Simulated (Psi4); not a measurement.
**CH4NO (SMILES CN[O]): UM06-L/aug-cc-pVDZ**

What is the vertical ionisation energy of CH4NO at UM06-L/aug-cc-pVDZ? 

The results are computed with Psi4 1.11.

1 further run of the same task is left out (set aside as unsound or not needed).

### Step 1. The structure to begin with

CH4NO has 7 atoms, charge 0, and is taken as a doublet. As SMILES, `CN[O]`. Geometry: relaxed at GFN2-xTB.

Bond lengths: C1–N2 1.433 Å, N2–O3 1.274 Å, C1–H4 1.096 Å, C1–H5 1.089 Å, C1–H6 1.091 Å, N2–H7 1.020 Å. Angles: C1–N2–O3 122.3°, C1–N2–H7 117.9°, O3–N2–H7 117.6°, N2–C1–H4 111.4°, N2–C1–H5 108.2°, N2–C1–H6 109.7°, H4–C1–H5 108.8°, H4–C1–H6 108.6°, H5–C1–H6 110.1°.

### Step 2. The energy at UM06-L/aug-cc-pVDZ

Contents of job.inp:

```
memory 1.6 GB

molecule {
  0 2
  C
  N 1 1.432861
  O 2 1.274266 1 122.33132
  H 1 1.096042 2 111.41292 3 97.35046
  H 1 1.088566 4 108.8102 2 119.23538
  H 1 1.091097 5 110.07167 4 -118.94079
  H 2 1.019794 3 117.60765 1 163.09491
  symmetry c1
  no_reorient
  no_com
}

set basis aug-cc-pVDZ
set reference uks
set puream true
set e_convergence 1e-09
set d_convergence 1e-08
set scf_type pk
set dft_radial_points 99
set dft_spherical_points 590
set maxiter 200

result, w = energy("m06-l", return_wfn=True)
```

Command:

```sh
$ psi4 -n 1 job.inp job.out
```

job.out:

```text
[...]
  Running in c1 symmetry.
[...]
  Nuclear repulsion =   76.794420630842950
[...]
  Multiplicity = 2
[...]
  Nalpha       = 13
  Nbeta        = 12
[...]
    Number of basis functions: 105
[...]
   @UKS iter   1:  -170.14251943209706   -2.72662e-01   6.82374e-03 ADIIS/DIIS
[...]
   @UKS iter  13:  -170.40573118560303   -2.67164e-12   7.60118e-09 DIIS
[...]
   @S^2 Observed:                7.549950578E-01
[...]
    Orbital Energies [Eh]
    ---------------------
    Alpha Occupied:
       1A    -18.991244     2A    -14.281138     3A    -10.100237
       4A     -1.074849     5A     -0.804017     6A     -0.643572
       7A     -0.497142     8A     -0.446760     9A     -0.442713
      10A     -0.376874    11A     -0.354594    12A     -0.237047
      13A     -0.166488
    Alpha Virtual:
      14A     -0.014890    15A      0.002496    16A      0.012975
      17A      0.028003    18A      0.059578    19A      0.064800
      20A      0.092995    21A      0.100210    22A      0.104208
      23A      0.113805    24A      0.115353    25A      0.137972
[...]
  @UKS Final Energy:  -170.40573118560303
   => Energetics <=
    Nuclear Repulsion Energy =             76.7944206308429500
    One-Electron Energy =                -383.3801604830231895
    Two-Electron Energy =                 158.5503719875532624
    DFT Exchange-Correlation Energy =     -22.3703633209760362
    Empirical Dispersion Energy =           0.0000000000000000
    VV10 Nonlocal Energy =                  0.0000000000000000
    Total Energy =                       -170.4057311856030310
[...]
 Multipole Moments:
 ------------------------------------------------------------------------------------
     Multipole            Electronic (a.u.)      Nuclear  (a.u.)        Total (a.u.)
 ------------------------------------------------------------------------------------
 L = 1.  Multiply by 2.5417464519 to convert [e a0] to [Debye]
 Dipole X            :          0.0918701           -0.2186927           -0.1268226
 Dipole Y            :         -1.1251462            2.1242303            0.9990842
 Dipole Z            :          2.9126467           -3.6993371           -0.7866904
 Magnitude           :                                                    1.2779417
[...]
```

Wall time 52 s (1 thread of Intel Xeon 6975P-C (Granite Rapids), shared host); peak memory 0.69 GiB.

### Step 3. The singlet cation: energy and forces at M06-L/aug-cc-pVDZ

Contents of ch4no.dat:

```
memory 1.6 GB

molecule {
  1 1
  C      0.61438776     0.59292047    -0.81152399
  N     -0.62712451    -0.89438848     1.08011076
  O     -2.84711807    -1.77547328     0.77376726
  H      0.42197584     2.61904703    -0.42715369
  H     -0.25433824     0.17721852    -2.62925155
  H      2.62050211     0.11924172    -0.86114819
  H      0.07171511    -0.83858487     2.87519940
  units au
  symmetry c1
}

set {
  puream true
  e_convergence 1e-09
  d_convergence 1e-08
  scf_type pk
  dft_radial_points 99
  dft_spherical_points 590
}

E, wfn = gradient('m06-l/aug-cc-pVDZ', return_wfn=True)
print_variables()
```

Command:

```sh
$ psi4 -i ch4no.dat -o ch4no.out -n 1
```

ch4no.out:

```text
[...]
  Running in c1 symmetry.
[...]
  Nuclear repulsion =   76.794418491726560
[...]
  Multiplicity = 1
[...]
  Nalpha       = 12
  Nbeta        = 12
[...]
    Number of basis functions: 105
[...]
   @RKS iter   1:  -169.92433196368901   -5.44743e-02   5.39929e-03 DIIS/ADIIS
[...]
   @RKS iter  12:  -170.08932864777768   -5.37170e-12   4.12560e-09 DIIS
[...]
    Orbital Energies [Eh]
    ---------------------
    Doubly Occupied:
       1A    -19.369345     2A    -14.666466     3A    -10.362263
       4A     -1.409829     5A     -1.112556     6A     -0.933894
       7A     -0.801622     8A     -0.751683     9A     -0.739634
      10A     -0.633541    11A     -0.629839    12A     -0.552767
[...]
  @RKS Final Energy:  -170.08932864777768
   => Energetics <=
    Nuclear Repulsion Energy =             76.7944184917265602
    One-Electron Energy =                -375.5265814389638876
    Two-Electron Energy =                 150.6017391766249034
    DFT Exchange-Correlation Energy =     -21.9589048771652386
    Empirical Dispersion Energy =           0.0000000000000000
    VV10 Nonlocal Energy =                  0.0000000000000000
    Total Energy =                       -170.0893286477776769
[...]
 Multipole Moments:
 ------------------------------------------------------------------------------------
     Multipole            Electronic (a.u.)      Nuclear  (a.u.)        Total (a.u.)
 ------------------------------------------------------------------------------------
 L = 1.  Multiply by 2.5417464519 to convert [e a0] to [Debye]
 Dipole X            :         -2.1019369            3.3131453            1.2112084
 Dipole Y            :         -1.7206849            2.3951197            0.6744349
 Dipole Z            :          1.4621193           -1.2376387            0.2244806
 Magnitude           :                                                    1.4043788
[...]
  -Total Gradient:
     Atom            X                  Y                   Z
    ------   -----------------  -----------------  -----------------
       1        0.000384673052     0.020238819837     0.018494305645
       2        0.112687293132     0.004105216786     0.028018651796
       3       -0.106581722739    -0.031311547323    -0.016507885960
       4        0.001644669744    -0.004529122481    -0.010010980380
       5        0.003357139248    -0.000558838964     0.002730799890
       6       -0.006576235319    -0.000453698697    -0.005212759733
       7       -0.004915666272     0.012512325508    -0.017541844896
[...]
```

Wall time 38 s (1 thread of Intel Xeon 6975P-C (Granite Rapids), shared host); peak memory 0.69 GiB.

### Step 4. Summary of results

At UM06-L/aug-cc-pVDZ:

| quantity | value |
| --- | --- |
| doublet CH4NO: total energy | -170.40573 Eh |
| doublet CH4NO: dipole moment | 3.25 D |
| doublet CH4NO: HOMO energy (highest over α and β) | -4.53 eV |
| doublet CH4NO: LUMO energy (lowest over α and β) | -2.39 eV |
| doublet CH4NO: ⟨S²⟩ | 0.755 |
| singlet cation: total energy | -170.08933 Eh |
| singlet cation: HOMO energy | -15.04 eV |
| singlet cation: LUMO energy | -12.55 eV |
| singlet cation: HOMO–LUMO gap | 2.49 eV |
| singlet cation: largest force on an atom | 5.975 eV/Å |
| vertical ionisation energy (to the singlet cation) | 8.610 eV |

In words: Removing an electron at fixed nuclei costs 8.61 eV (199 kcal/mol). Only the singlet of the ionised species was computed; a triplet could lie lower.
